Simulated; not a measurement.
in.yaml

```yaml
crystal:
  periodic: [false, false, false]
  atoms:
    - {symbol: O, position_ang: [0.000000, -0.621986, 1.603231]}
    - {symbol: P, position_ang: [0.000000, 0.473546, 0.601473]}
    - {symbol: Si, position_ang: [0.000000, -0.167920, -1.576637]}
basis:
  gaussian: {orbitals: cc-pVDZ}
total_charge: 1
magnetization: {spin_polarized: false, initial_magnetization: 2}
correlation: {method: mp2, frozen_orbitals: {O: 9}}
output: {forces: true}
```

```sh
$ dft run in.yaml --threads 1 --pin off --events-out ev --progress --plain --max-ram 2393MiB
```

Question: One thing in this input was set wrong on purpose, beside settings that are merely unusual. What is the gravest fault, and what does the program do?

Answer: Wrong frozen-orbital counts. How the run ends: refused.
```
Error: "frozen_orbitals" has no count for P
```

Timing: the MP2/cc-pVDZ run behind this (3 atoms in its input) lasted 0.06 s of wall time on one thread of Arm Neoverse V1. The host was shared, so the time is rough. The program was a development build.
